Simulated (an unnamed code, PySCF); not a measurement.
System: beryllium atom, Be, charge 0, multiplicity 1.

Wanted: ionisation energy (to the doublet state of charge +1; each state is the SCF solution reached for its spin; for the singlet the Hartree-Fock reference is unstable and T1 is 0.021), in eV. Correlated levels leave the core frozen unless marked. Open shells are spin-unrestricted. No spin-orbit coupling. No relativistic terms. CBS marks a two-point X^-3 extrapolation of the correlation energy; Hartree-Fock from the larger set.

| level | program | ionisation energy (eV) |
|---|---|---|
| M06-2X/def2-TZVPD | PySCF | 9.06 |
| wB97M-V/def2-TZVPD | unnamed code | 9.03 |
| B2PLYP/def2-TZVPD | unnamed code | (withheld) |
| CCSD(T)/CBS(def2-TZVPPD,def2-QZVPPD) | unnamed code | (withheld) |

Task: Complete the blanks.

Result: 
- B2PLYP/def2-TZVPD, ionisation energy (eV): 8.98
- CCSD(T)/CBS(def2-TZVPPD,def2-QZVPPD), ionisation energy (eV): 9.29

The unnamed code is a quantum-chemistry and plane-wave program.
